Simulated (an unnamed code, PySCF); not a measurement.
# Smallest direct gap on the k points sampled of cubic BN at several levels of theory

No measured value is used here.

```csv
level (code),value (eV),cell (Å³/atom)
LDA (unnamed code),8.69,5.91
PBE (unnamed code),8.83,5.91
PBEsol-D3(BJ) (unnamed code),8.85,5.80
r²SCAN (unnamed code),___,5.91
dielectric-dependent PBE hybrid (unnamed code),10.99,5.91
HSE06 (unnamed code),___,5.91
r²SCAN0 (unnamed code),11.78,5.91
Hartree–Fock (unnamed code),___,5.91
G0W0@PBE (PySCF),11.21 ± 0.06,5.91
```

Some entries are withheld; supply them.


- r²SCAN (unnamed code), value (eV): 9.56
- HSE06 (unnamed code), value (eV): 10.56
- Hartree–Fock (unnamed code), value (eV): 19.40

At these levels the smallest gap is indirect and lower: LDA 4.36, PBE 4.47, PBEsol-D3(BJ) 4.31, r²SCAN 5.00, dielectric-dependent PBE hybrid 6.27, HSE06 5.79, r²SCAN0 6.88, Hartree–Fock 13.72, G0W0@PBE 6.38 eV. Computed values are for a static lattice.  The dielectric-dependent PBE hybrid took an exact-exchange fraction of 0.217 (1/ε∞ as computed). A ± on a computed value is a rough bar: the spread of its extrapolation, a floor set from checks against published values, or a statistical error. Values are at the measured cell; PBEsol-D3(BJ) at the level's own equilibrium cell. Cutoffs and k meshes differ between the levels. The unnamed code's density-functional and Hartree–Fock values are scalar-relativistic unless marked +SOC, with PAW data made under PBE.
